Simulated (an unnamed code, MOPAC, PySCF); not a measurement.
Noncovalent pair: CH4 (SMILES C) (first 5 atoms) with C2H4 (SMILES C=C); geometry from B3LYP-D3(BJ)/def2-TZVP, rigid monomers moved along the line of their centres of mass till H2···C6 is 2.72 Å.
(charge 0, multiplicity 1):
```xyz
11

C      0.01115    -0.01387    -0.44917
H      0.57466     0.14077     0.46941
H      0.58797     0.34761    -1.29958
H     -0.19266    -1.07662    -0.57515
H     -0.93059     0.53087    -0.39221
C     -0.51989     0.01718     2.95603
C      0.50582     0.00248     3.79407
H     -0.91026    -0.89235     2.51607
H     -1.01066     0.94005     2.67172
H      0.89673     0.91287     4.23231
H      0.99716    -0.92069     4.07688
```

Interaction energies are E(AB) − E(A) − E(B) at the monomers' geometry in the complex; basis-set methods are counterpoise corrected. Rows marked so take none.

Cores are frozen in the correlated methods. CBS(a, b) extrapolates the correlation energy as X⁻³ and adds the Hartree–Fock energy of set b. Rows in 3-21G, 6-311+G**, 6-31G*, STO-3G carry no dispersion term and start afresh at each structure (6-31G* with six Cartesian d functions). MP2/6-31G* freezes PySCF's default core. The state reached by AM1, PM7 isn't checked; PM7 holds dispersion and hydrogen-bond terms.

Programs: unnamed code; MOPAC for AM1, PM7 (differences of heats of formation); PySCF for 3-21G rows, 6-311+G** rows, 6-31G* rows, STO-3G rows, the dispersion terms.

Other levels give for the interaction energy: PBE/def2-TZVPPD 1.1; B3LYP/def2-TZVPPD 3.8; B3LYP-D3(BJ)/def2-TZVPPD -1.4; wB97M-V/def2-TZVPPD -1.1; MP2/CBS(aug-cc-pVDZ, aug-cc-pVTZ) + ΔCCSD(T)/aug-cc-pVDZ -1.5 kJ/mol.

Common cheap choices:

| level | interaction energy (kJ/mol) | less -1.5 (MP2/CBS(aug-cc-pVDZ, aug-cc-pVTZ) + ΔCCSD(T)/aug-cc-pVDZ) |
|---|---|---|
| AM1 | 0.5 | 2.0 |
| PM7 | -2.8 | -1.3 |
| HF/STO-3G (no counterpoise) | 2.7 | 4.1 |
| HF/3-21G (no counterpoise) | 1.9 | 3.3 |
| HF/6-31G* | 5.3 | 6.8 |
| HF/6-31G* (no counterpoise) | 3.5 | 5.0 |
| B3LYP/6-311+G** (no counterpoise) | 3.6 | 5.1 |
| MP2/6-31G* (no counterpoise) | -0.7 | 0.8 |
